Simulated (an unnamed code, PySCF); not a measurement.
N2O (SMILES N#[N+][O-]): properties at several levels of theory

**Molecular properties.** Dipole moment: 0.58 D (HF/def2-TZVPD, PySCF) [1]. Dipole moment: 0.16 D (PBE/def2-TZVPD, PySCF) [1]. Dipole moment: 0.03 D (PBE0/def2-TZVPD, PySCF) [1]. Highest occupied level: -13.39 eV (HF/def2-TZVPD, PySCF) [1]. Highest occupied level: -8.38 eV (PBE/def2-TZVPD, PySCF) [1]. Highest occupied level: -9.84 eV (PBE0/def2-TZVPD, PySCF) [1]. Mean static polarisability: 18.2 bohr³ (HF/def2-TZVPD, PySCF) [1]. Mean static polarisability: 19.5 bohr³ (PBE/def2-TZVPD, PySCF) [1]. Mean static polarisability: 19.0 bohr³ (PBE0/def2-TZVPD, PySCF) [1]. Orbital gap: 15.67 eV (HF/def2-TZVPD, PySCF) [1]. Orbital gap: 7.01 eV (PBE/def2-TZVPD, PySCF) [1]. Orbital gap: 9.58 eV (PBE0/def2-TZVPD, PySCF) [1]. Atomisation energy: 270.6 kcal/mol (CCSD(T)/CBS(cc-pVQZ,cc-pV5Z) + [CCSDT(Q) - CCSD(T)]/cc-pVTZ + core + X2C, the unnamed code) [2].

[1] gas phase, geometry PBE0-D3(BJ)/def2-TZVP. [2] electronic, to ground-state atoms. No spin-orbit coupling.

Levels differ between rows, so values are not all on one footing.
